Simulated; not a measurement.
Two isomers of C5H8: A = `C1C[C@H]2C[C@@H]12`, B = `C=C=C(C)C`.

Program: an electronic-structure code. Geometries: PBE0-D4/def2-TZVP. ΔE: electronic, gas phase. CCSD(T)/CBS adds triple-zeta CCSD(T) − MP2 to the extrapolated MP2 energy (def2 sets, frozen cores). Functionals use def2-TZVPP. B3LYP here is the variant with VWN-RPA as its local correlation; programs differ in this.

A:

```xyz
13

C     0.564    1.039    0.383
C    -0.852    0.874   -0.233
C    -0.776   -0.623    0.033
C     0.421   -1.199   -0.647
C     0.611   -0.461    0.637
H     1.348    1.436   -0.268
H     0.541    1.629    1.300
H    -1.615    1.377    0.362
H    -0.977    1.165   -1.280
H    -1.594   -1.249    0.367
H     0.519   -2.276   -0.583
H     0.777   -0.768   -1.580
H     1.033   -0.943    1.510
```

B:

```xyz
13

C     1.2854    1.4892   -1.3741
C     0.5881    0.6818   -0.6290
C    -0.1103   -0.1275    0.1177
C    -0.8209   -1.3157   -0.4626
C    -0.2412    0.0853    1.5980
H     2.3428    1.3207   -1.5566
H     0.8353    2.3609   -1.8404
H    -0.4637   -2.2401    0.0031
H    -0.6699   -1.3889   -1.5390
H    -1.8962   -1.2524   -0.2652
H     0.1390   -0.7842    2.1446
H    -1.2938    0.2031    1.8760
H     0.3055    0.9680    1.9276
```

(1) Which is lower in electronic energy at CCSD(T)/CBS, and by how much? (An estimate is asked.)

(2) Give E(B) − E(A) in kJ/mol with PBE0-D4, B3LYP, BLYP-D4, LDA (SPW92), HF/def2-TZVPP, PBE-D4, B2PLYP. (Estimate.)

(3) Does the order hold for the free energy at 298.15 K (harmonic terms from PBE0-D4)? (Best estimate.)

Largest T1 diagnostic: 0.011.

## Answers

(1) The program gave: B, by 20.4 kJ/mol.

(2) The program gave: PBE0-D4 -1.8, B3LYP -51.0, BLYP-D4 -66.0, LDA (SPW92) 10.9, HF/def2-TZVPP -43.6, PBE-D4 -19.6, B2PLYP -36.2. The order is the other way round with LDA (SPW92).

(3) The calculation gave: Yes: G(B) − G(A) = -36.3 kJ/mol.

Leaving LDA and LC-ωPBE aside and taking each functional with its dispersion term where it has one, the values, not all of them listed here, spread over 75.2 kJ/mol, from BLYP-D4 to PBE-QIDH. LDA lies +32.3 kJ/mol from PBE without D4. The D4 term adds +3.1 kJ/mol with B3LYP and +1.2 kJ/mol with PBE0; it sums over pairs of atoms, weighted by their polarisabilities, and B3LYP, whose exchange is more repulsive, gets the larger term.

Wall-clock times of runs on species here (13 atoms): BLYP-D4/def2-TZVPP single point (2 runs), 2.2 to 2.3 s each; PBE-D4/def2-TZVPP single point (2 runs), 2.6 to 2.8 s each; LC-wPBE/def2-TZVPP single point (2 runs), 2.7 s each; PBE0-D4/def2-TZVP relaxation (2 runs), 18 to 21 s each; CCSD(T)/def2-TZVPP single point (2 runs), 60 s to 3.2 min each; PBE0-D4/def2-TZVP vibrational analysis (2 runs), 95 s to 2.8 min each. They ran on 4 threads of Arm Neoverse V1. The hosts were shared, so the times are rough. The program was a development build.
